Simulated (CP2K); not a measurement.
**C2H3Cl3 (1,1,1-trichloroethane) at MNDO**

What is the energy change on altering one bond length of C2H3Cl3 (1,1,1-trichloroethane) at MNDO? 

Program for the calculation: CP2K 2026.2.

### Step 1. Starting point

C2H3Cl3: 8 atoms, total charge 0, spin state singlet. SMILES: `CC(Cl)(Cl)Cl`. The shape is that of a GFN2-xTB optimisation.

Bond lengths: C1–C2 1.509 Å, C2–Cl3 1.781 Å, C2–Cl4 1.781 Å, C2–Cl5 1.780 Å, C1–H6 1.088 Å, C1–H7 1.088 Å, C1–H8 1.088 Å. Some angles: C1–C2–Cl3 110.6°, C1–C2–Cl4 110.7°, C1–C2–Cl5 110.6°, Cl3–C2–Cl4 108.3°, Cl3–C2–Cl5 108.3°, Cl4–C2–Cl5 108.3°, C2–C1–H6 109.6°, C2–C1–H7 109.7°, C2–C1–H8 109.7°, H6–C1–H7 109.2°.

### Step 2. Energy and gradient at MNDO

Input file job.inp:

```
&GLOBAL
    PROJECT job
    RUN_TYPE ENERGY_FORCE
    PRINT_LEVEL MEDIUM
&END
&FORCE_EVAL
    METHOD QS
    &DFT
        # Quickstep
        &QS
            METHOD MNDO
            EPS_DEFAULT 1.0E-10
            &SE
                &COULOMB
                    CUTOFF [angstrom] 50
                    RC_RANGE [angstrom] 0
                &END
                &EXCHANGE
                    CUTOFF [angstrom] 50
                    RC_RANGE [angstrom] 0
                &END
            &END
        &END
        # no periodic images
        &POISSON
            PERIODIC NONE
            POISSON_SOLVER ANALYTIC
        &END
        # SCF settings
        &SCF
            SCF_GUESS ATOMIC
            EPS_SCF 1.0E-07
            MAX_SCF 100
            ADDED_MOS 4
            &DIAGONALIZATION
                ALGORITHM STANDARD
            &END
            &MIXING
                METHOD DIRECT_P_MIXING
                ALPHA 0.4
            &END
        &END
        &PRINT
            &MOMENTS
                PERIODIC F
                REFERENCE COM
                MAX_MOMENT 1
            &END
            &MO ON
                ENERGIES T
                OCCUPATION_NUMBERS T
                NDIGITS 6
                &EACH
                    QS_SCF 0
                &END
                ADD_LAST NUMERIC
            &END
            &HIRSHFELD OFF
            &END
        &END
    &END
    # atoms, cell and kinds
    &SUBSYS
        &CELL
            ABC 11.2 11.5 11.5
            PERIODIC NONE
        &END
        &COORD
            UNIT bohr
            C     -0.3866002    -0.7714240     1.3602627
            C      0.2980287     0.5937519    -1.0474374
            Cl    -0.4318402     3.8692898    -0.8027935
            Cl    -1.4059751    -0.6756905    -3.6585098
            Cl     3.5867191     0.2919060    -1.6875443
            H     -2.4001978    -0.5695257     1.7206523
            H      0.0729812    -2.7667480     1.1812111
            H      0.6668655     0.0284404     2.9341967
        &END
        &TOPOLOGY
            &CENTER_COORDINATES
            &END
        &END
    &END
    &PRINT
        &FORCES ON
        &END
    &END
&END
```

Started as:

```
$ OMP_NUM_THREADS=1 cp2k.psmp -i job.inp > job.out 2>&1
```

Log, shortened:

```text
CP2K| version string:                                       CP2K version 2026.2
[...]
 GLOBAL| Method name                                                        CP2K
[...]
 GLOBAL| Run type                                                   ENERGY_FORCE
[...]
                             - Atoms:                                          8
[...]
                             - Spherical basis functions:                     23
[...]
 Number of electrons:                                                         32
[...]
     1 P_Mix/Diag. 0.40E+00    0.0     0.81291866       -45.1874828337 -4.52E+01
[...]
    21 DIIS/Diag.  0.58E-07    0.0     0.00000008       -50.0797323336 -1.42E-14
  *** SCF run converged in    21 steps ***
  Core-core repulsion energy [eV]:                           2325.59248623677513
  Core Hamiltonian energy [eV]:                             -2238.06246637797631
  Two-electron integral energy [eV]:                        -2900.53767964416147
  Electronic energy [eV]:                                   -3688.33130620005704
  Total energy [eV]:                                        -1362.73881996328214
  Atomic reference energy [eV]:                              1361.44346835978854
  Heat of formation [kcal/mol]:                               -29.87151997820767
[...]
 SE_DIPOLE| Moment [Debye]          0.46802509       0.93750460      -1.65765173
 SE_DIPOLE| Derivative [a.u.]       0.00000000       0.00000000       0.00000000
 ENERGY| Total FORCE_EVAL ( QS ) energy [hartree]            -50.079732333603609
 FORCES| Atomic forces [hartree/bohr]
 FORCES|   Atom     x               y               z               |f|
 FORCES|      1 -2.27020183E-04 -1.44705316E-04  5.66692916E-04   6.27390351E-04
 FORCES|      2  2.75881239E-03  5.92697389E-03 -1.09951972E-02   1.27919673E-02
 FORCES|      3 -1.88954645E-03  1.15108438E-02 -1.05923225E-03   1.17128939E-02
 FORCES|      4 -4.70297566E-03 -2.83907038E-03 -9.73385667E-03   1.11770419E-02
 FORCES|      5  1.13189876E-02  1.29331978E-05 -3.95218380E-03   1.19891369E-02
 FORCES|      6 -1.71830657E-02 -5.53376587E-04  6.69669062E-03   1.84501934E-02
 FORCES|      7  2.63506450E-03 -1.80969646E-02  2.29160107E-03   1.84308201E-02
 FORCES|      8  7.28974354E-03  4.18336603E-03  1.61854853E-02   1.82376217E-02
 FORCES| Sum     2.30718222E-16 -5.96744876E-16 -2.49800181E-16
 FORCES| Total atomic force                                       6.86830019E-16
[...]
```

It took 0.26 s on 1 thread of Arm Neoverse V1, shared host.

### Step 3. The distorted shape

Input file qs.inp:

```
&GLOBAL
 PROJECT_NAME qs
 RUN_TYPE ENERGY_FORCE
 PRINT_LEVEL MEDIUM
&END GLOBAL

&FORCE_EVAL
 METHOD QUICKSTEP
 &DFT
  &QS
   METHOD MNDO
   EPS_DEFAULT 1.0E-10
   &SE
    &COULOMB
     CUTOFF [angstrom] 50
     RC_RANGE [angstrom] 0
    &END COULOMB
    &EXCHANGE
     CUTOFF [angstrom] 50
     RC_RANGE [angstrom] 0
    &END EXCHANGE
   &END SE
  &END QS
  &POISSON
   PERIODIC NONE
   POISSON_SOLVER ANALYTIC
  &END POISSON
  &SCF
   SCF_GUESS ATOMIC
   EPS_SCF 1.0E-07
   MAX_SCF 100
   ADDED_MOS 4
   &DIAGONALIZATION
    ALGORITHM STANDARD
   &END DIAGONALIZATION
   &MIXING
    METHOD DIRECT_P_MIXING
    ALPHA 0.4
   &END MIXING
  &END SCF
  &PRINT
   &MOMENTS
    PERIODIC F
    REFERENCE COM
    MAX_MOMENT 1
   &END MOMENTS
   &MO ON
    ENERGIES T
    OCCUPATION_NUMBERS T
    NDIGITS 6
    &EACH
     QS_SCF 0
    &END EACH
    ADD_LAST NUMERIC
   &END MO
   &HIRSHFELD OFF
   &END HIRSHFELD
  &END PRINT
 &END DFT
 &SUBSYS
  &CELL
   ABC 11.3 11.8 11.9
   PERIODIC NONE
  &END CELL
  &COORD
   UNIT bohr
   C     -0.6262307    -1.2492545     2.2029917
   C      0.2980287     0.5937519    -1.0474374
   Cl    -0.4318402     3.8692898    -0.8027935
   Cl    -1.4059751    -0.6756905    -3.6585098
   Cl     3.5867191     0.2919060    -1.6875443
   H     -2.6398283    -1.0473561     2.5633814
   H     -0.1666493    -3.2445785     2.0239401
   H      0.4272350    -0.4493901     3.7769257
  &END COORD
  &TOPOLOGY
   &CENTER_COORDINATES
   &END CENTER_COORDINATES
  &END TOPOLOGY
 &END SUBSYS
 &PRINT
  &FORCES ON
  &END FORCES
 &END PRINT
&END FORCE_EVAL
```

Started as:

```
$ OMP_NUM_THREADS=1 cp2k.psmp qs.inp > qs.out
```

Log, shortened:

```text
CP2K| version string:                                       CP2K version 2026.2
[...]
 GLOBAL| Method name                                                        CP2K
[...]
 GLOBAL| Run type                                                   ENERGY_FORCE
[...]
                             - Atoms:                                          8
[...]
                             - Spherical basis functions:                     23
[...]
 Number of electrons:                                                         32
[...]
     1 P_Mix/Diag. 0.40E+00    0.0     0.80522182       -45.3683091816 -4.54E+01
[...]
    19 DIIS/Diag.  0.63E-07    0.0     0.00000006       -50.0029089469 -1.28E-13
  *** SCF run converged in    19 steps ***
  Core-core repulsion energy [eV]:                           2204.56961354110490
  Core Hamiltonian energy [eV]:                             -2232.69551183534759
  Two-electron integral energy [eV]:                        -2665.04490200761165
  Electronic energy [eV]:                                   -3565.21796283915319
  Total energy [eV]:                                        -1360.64834929804806
  Atomic reference energy [eV]:                              1361.44346835978854
  Heat of formation [kcal/mol]:                                18.33588260806622
[...]
 ENERGY| Total FORCE_EVAL ( QS ) energy [hartree]            -50.002908946882343
 FORCES| Atomic forces [hartree/bohr]
 FORCES|   Atom     x               y               z               |f|
 FORCES|      1  1.66908967E-02  3.35386484E-02 -5.87756943E-02   6.96994204E-02
 FORCES|      2 -1.94743144E-02 -3.83144884E-02  6.70614101E-02   7.96522546E-02
 FORCES|      3 -2.08908162E-03 -5.97378247E-03  8.03194479E-03   1.02255795E-02
 FORCES|      4 -1.40421847E-03 -3.90727582E-03  9.60548206E-03   1.04644120E-02
 FORCES|      5 -3.41982229E-03 -4.55788356E-03  8.34725388E-03   1.01067371E-02
 FORCES|      6 -7.41458100E-03  9.50164872E-03 -1.26452935E-02   1.74688519E-02
 FORCES|      7  6.89229410E-03 -3.18808298E-03 -1.58129815E-02   1.75418920E-02
 FORCES|      8  1.02188269E-02  1.29012161E-02 -5.81212157E-03   1.74541272E-02
 FORCES| Sum    -6.93889390E-18 -8.32667268E-17  1.11022302E-16
 FORCES| Total atomic force                                       1.38951242E-16
[...]
```

It took 0.26 s on 1 thread of Arm Neoverse V1, shared host.

### Step 4. Results

At MNDO:

| quantity | value |
| --- | --- |
| first shape: total energy | -50.07973 Eh |
| first shape: dipole moment | 1.96 D |
| first shape: HOMO energy | -12.80 eV |
| first shape: LUMO energy | -0.49 eV |
| first shape: HOMO–LUMO gap | 12.31 eV |
| first shape: heat of formation at this unrelaxed shape | -29.9 kcal/mol |
| first shape: largest force on an atom | 0.949 eV/Å |
| distorted shape: total energy | -50.00291 Eh |
| distorted shape: dipole moment | 3.00 D |
| distorted shape: HOMO energy | -11.42 eV |
| distorted shape: LUMO energy | -0.60 eV |
| distorted shape: HOMO–LUMO gap | 10.82 eV |
| distorted shape: heat of formation at this unrelaxed shape | 18.3 kcal/mol |
| distorted shape: largest force on an atom | 4.096 eV/Å |
| energy change with the C1–C2 bond stretched from 1.509 to 2.037 Å | 2.090 eV |

**Reading.** With the C1–C2 bond stretched from 1.509 to 2.037 Å the energy rises by 2.09 eV (48 kcal/mol). The first shape isn't relaxed at this level, so the change isn't measured from a minimum. The largest force (first shape) is 0.95 eV/Å: the shape isn't a stationary point for this species at this level.
